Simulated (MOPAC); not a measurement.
# C2H3FO2 (SMILES FC1OCO1): PM7 (COSMO dichloromethane)

Aim: a geometry optimisation of C2H3FO2. 

The calculation is run with MOPAC 23.2.5.

7 further runs of the same task are left out: 1 that didn't finish, 6 set aside as unsound or not needed.

**1. The molecule**

The species is C2H3FO2 (8 atoms), meant as a singlet with charge 0. As SMILES, `FC1OCO1`. Geometry: relaxed at GFN2-xTB. The run starts from this shape.

Bond lengths: F1–C2 1.359 Å, C2–O3 1.385 Å, O3–C4 1.419 Å, C2–O5 1.385 Å, C4–O5 1.419 Å, C2–H6 1.099 Å, C4–H7 1.095 Å, C4–H8 1.096 Å. Some angles: F1–C2–O3 111.8°, F1–C2–O5 111.8°, O3–C2–O5 94.5°, C2–O3–C4 86.8°, O3–C4–O5 91.5°, C2–O5–C4 86.8°, F1–C2–H6 106.3°, O3–C2–H6 116.2°, O5–C2–H6 116.2°, O3–C4–H7 113.0°.

**2. A geometry optimisation at PM7 (COSMO dichloromethane)**

Input file mol.xyz:

```xyz
8
optimise of C2H3FO2
F     -1.566350     0.956550     0.713540
C     -0.329010     0.857790     0.159220
O     -0.332530     0.048290    -0.964570
C      0.424950    -0.878740    -0.202390
O      0.497180     0.022210     0.892070
H      0.027560     1.887300     0.014250
H      1.403180    -1.095580    -0.642890
H     -0.124980    -1.797820     0.030750
```

Input file input.mop:

```
EF CYCLES=200 CHARGE=0 GNORM=0.05 EPS=8.93 PM7 THREADS=1 AUX(PRECISION=6)
optimise of C2H3FO2

F  -1.56635 1  0.95655 1  0.71354 1
C  -0.32901 1  0.85779 1  0.15922 1
O  -0.33253 1  0.04829 1 -0.96457 1
C   0.42495 1 -0.87874 1 -0.20239 1
O   0.49718 1  0.02221 1  0.89207 1
H   0.02756 1  1.88730 1  0.01425 1
H   1.40318 1 -1.09558 1 -0.64289 1
H  -0.12498 1 -1.79782 1  0.03075 1
```

Launch:

```bash
$ obabel mol.xyz -omop -xk "EF CYCLES=200 CHARGE=0 GNORM=0.05 EPS=8.93 PM7 THREADS=1 AUX(PRECISION=6)" -O input.mop
$ mopac input.mop
```

input.out:

```text
MOPAC v23.2.5
PM7 CALCULATION RESULTS
[...]
 *  GNORM      - EXIT WHEN GRADIENT NORM DROPS BELOW 0.050
[...]
           Empirical Formula: C2 H3 O2 F  =     8 atoms
      MOLECULAR POINT GROUP   :   Cs
[...]
 CYCLE:     1 TIME:   0.008 TIME LEFT:  2.00D  GRAD.:   143.337 HEAT: -106.1458
[...]
 CYCLE:    38 TIME:   0.000 TIME LEFT:  2.00D  GRAD.:     0.203 HEAT: -112.3336
[...]
     SCF FIELD WAS ACHIEVED
[...]
          FINAL HEAT OF FORMATION =       -112.33357 KCAL/MOL =    -470.00365 KJ/MOL
          VAN DER WAALS AREA      =         94.50 SQUARE ANGSTROMS
          DIELECTRIC ENERGY       =         -0.29945 EV
          COSMO AREA              =         94.50 SQUARE ANGSTROMS
          COSMO VOLUME            =         78.31 CUBIC ANGSTROMS
          GRADIENT NORM           =          0.20271          =       0.07167 PER ATOM
          IONIZATION POTENTIAL    =         11.299667 EV
          HOMO LUMO ENERGIES (EV) =        -11.300  0.520
          NO. OF FILLED LEVELS    =         15
          MOLECULAR WEIGHT        =         78.0429         POINT GROUP:  Cs
[...]
                             CARTESIAN COORDINATES
   1    F       -1.550606430     0.915684657     0.706894528
   2    C       -0.330282093     0.925835360     0.160230911
   3    O       -0.355626659     0.047225346    -0.973285782
   4    C        0.429645365    -0.913002268    -0.204919519
   5    O        0.487640985     0.020827991     0.914833696
   6    H        0.088277858     1.934501472    -0.013531806
   7    H        1.418906749    -1.063383993    -0.647664197
   8    H       -0.151566645    -1.806670412     0.041430386
           Empirical Formula: C2 H3 O2 F  =     8 atoms
      MOLECULAR POINT GROUP   :   Cs
[...]
              NET ATOMIC CHARGES AND DIPOLE CONTRIBUTIONS
  ATOM NO.   TYPE          CHARGE      No. of ELECS.   s-Pop       p-Pop
    1          F          -0.245106        7.2451     1.96761     5.27750
    2          C           0.537871        3.4621     1.16237     2.29976
    3          O          -0.526859        6.5269     1.89993     4.62693
    4          C           0.247573        3.7524     1.13806     2.61437
    5          O          -0.527393        6.5274     1.89991     4.62748
    6          H           0.198086        0.8019     0.80191
    7          H           0.157900        0.8421     0.84210
    8          H           0.157929        0.8421     0.84207
 DIPOLE           X         Y         Z       TOTAL
 POINT-CHG.     2.193    -0.280    -0.989     2.422
 HYBRID        -0.300    -0.048     0.134     0.332
 SUM            1.893    -0.329    -0.855     2.103
[...]
 * JOB ENDED NORMALLY *
[...]
```

Wall time 0.16 s (1 thread of Arm Neoverse V1, shared host).

Steps, from the record of the run:

```csv
step,energy from the first frame kept (eV),largest force (eV/Å)
0,0.0000,4.1846
2,-0.2264,1.1064
4,-0.2604,0.3134
6,-0.2646,0.2615
8,-0.2676,0.0634
10,-0.2681,0.0363
12,-0.2682,0.0200
14,-0.2682,0.0063
16,-0.2682,0.0048
18,-0.2682,0.0055
20,-0.2684,0.0057
22,-0.2683,0.0063
24,-0.2683,0.0063
26,-0.2683,0.0064
28,-0.2683,0.0060
30,-0.2683,0.0065
32,-0.2683,0.0065
34,-0.2683,0.0073
36,-0.2683,0.0064
37,-0.2683,0.0065
```

After the run. Bond lengths: F1–C2 1.337 Å, C2–O3 1.434 Å, O3–C4 1.459 Å, C2–O5 1.434 Å, C4–O5 1.459 Å, C2–H6 1.106 Å, C4–H7 1.094 Å, C4–H8 1.094 Å. Some angles: F1–C2–O3 107.6°, F1–C2–O5 107.5°, O3–C2–O5 92.3°, C2–O3–C4 88.7°, O3–C4–O5 90.2°, C2–O5–C4 88.7°, F1–C2–H6 114.6°, O3–C2–H6 116.2°, O5–C2–H6 116.3°, O3–C4–H7 111.3°.

**3. Summary of results**

Level: PM7 (COSMO dichloromethane).

```
         quantity            value
    dipole moment           2.10 D
      HOMO energy        -11.30 eV
      LUMO energy          0.52 eV
    HOMO–LUMO gap         11.82 eV
heat of formation  -112.3 kcal/mol
```

**Reading.** At the final geometry: Bond lengths: F1–C2 1.337 Å, C2–O3 1.434 Å, O3–C4 1.459 Å, C2–O5 1.434 Å, C4–O5 1.459 Å, C2–H6 1.106 Å, C4–H7 1.094 Å, C4–H8 1.094 Å. Some angles: F1–C2–O3 107.6°, F1–C2–O5 107.5°, O3–C2–O5 92.3°, C2–O3–C4 88.7°, O3–C4–O5 90.2°, C2–O5–C4 88.7°, F1–C2–H6 114.6°, O3–C2–H6 116.2°, O5–C2–H6 116.3°, O3–C4–H7 111.3°. The optimisation took 37 steps and changed the energy by -0.268 eV.
